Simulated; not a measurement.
in.yaml

```yaml
crystal:
  periodic: [false, false, false]
  atoms:
    - {symbol: O, position_ang: [0.000000, 0.000000, 0.643781]}
    - {symbol: C, position_ang: [0.000000, 0.000000, -0.660640]}
    - {symbol: H, position_ang: [0.000000, -0.956723, -1.173362]}
    - {symbol: H, position_ang: [0.000000, 0.956723, -1.173362]}
basis:
  gaussian: {orbitals: cc-pVDZ}
total_charge: 1
magnetization: {spin_polarized: true, initial_magnetization: 1}
hamiltonian: {xc: hf}
scf: {lower_state_search: off}
output: {orbitals: {seedname: orbitals}}
```

```sh
$ dft run in.yaml --threads 1 --pin off --events-out ev --progress --plain --max-ram 2393MiB
```

The program prints:

```
these checks for a lower state are left out or cut short: stability, starts, cluster_reference, orbital_swaps, neighbouring_geometries, increment
344 factors; integrals over basis functions are off by at most 9.5e-4 eV
mean field evaluation 1: about -3081.5713 eV, gradient 3.7e1 eV
mean field evaluation 2: about -3081.5724 eV, gradient 3.7e1 eV
mean field evaluation 4: about -3088.4038 eV, gradient 5.7e0 eV
mean field evaluation 8: about -3089.1163 eV, gradient 2.5e-1 eV
mean field evaluation 16: about -3089.1206 eV, gradient 1.7e-6 eV
mean field -3089.12063821 eV, -113.5230895729 hartree, gradient 1.7e-6 eV, S^2 0.796852; 0 other end points of the search recorded, 0 dependent functions left out
reference -3089.12063821 eV, -113.5230895729 hartree; 8, 7 occupied and 30, 31 virtual orbitals, 344 factors
Total energy: -3089.12063821 eV, -113.5230895729 hartree
Checks for a lower state left out: stability, starts, cluster_reference, orbital_swaps, neighbouring_geometries, increment
```

Ran on 1 thread of Arm Neoverse V1, shared host: 0.12 s wall, 0.29 GiB peak host memory.
